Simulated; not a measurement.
System: hcp Cd. Method: PBE (plane waves, PAW).

Run with plane-wave cutoff 520 eV, 24×24×12 k mesh (along the axes of the cell as run), Fermi–Dirac smearing of the program's default width, scalar-relativistic PAW data made under PBE.

Computed at the level's own relaxed cell.

Hill averages of the elastic tensor: K = 40.3 GPa, G = 13.6 GPa. Volume 22.895 Å³/atom, mean atomic mass 112.411 u.

Question: Work out the density, the sound velocities of a polycrystal and the elastic Debye temperature at this level.

Answer: ρ = 1.66054 × 112.411/22.895 = 8.153 g/cm³. v_l = √[(K + 4G/3)/ρ] = 2.677 km/s and v_t = √(G/ρ) = 1.292 km/s. The mean follows from 3/v_m³ = 1/v_l³ + 2/v_t³: v_m = 1.452 km/s. Θ_D = (ħ/k_B) v_m (6π²/V)^(1/3) = 76.38 K Å s/km × 1.452 × 1.3727 Å⁻¹ = 152 K, counting all atoms of the cell.
